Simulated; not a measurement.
Input file for the program: R-CCSD(T)/aug-cc-pV(T+d)Z on SiH4 (SMILES [SiH4]). Files ending in .json are basis or fitting sets from the Basis Set Exchange.

Input:
```yaml
crystal:
  periodic: [false, false, false]
  atoms:
    - {symbol: Si, position_ang: [0.04975310, 0.05632914, -0.01268721]}
    - {symbol: H, position_ang: [0.11787617, 0.14422935, -1.48874344]}
    - {symbol: H, position_ang: [-1.33638392, -0.25746670, 0.40139849]}
    - {symbol: H, position_ang: [0.45894487, 1.34966639, 0.57991665]}
    - {symbol: H, position_ang: [0.95838262, -1.01139831, 0.46237679]}
basis:
  gaussian:
    orbitals: aug-cc-pV_T+d_Z.json
magnetization: {spin_polarized: false}
correlation: {method: ccsd_t, electrons: outside_noble_gas}
scf: {lower_state_search: off}
```

Question: Give the final energy of this run.

Answer: -291.4428 hartree (reference determinant -291.2638, T1 diagnostic 0.011).

Question: How many basis functions does it have, and what does it roughly cost on one machine?

Answer: 147 functions; about 7 core-seconds (a rough figure).
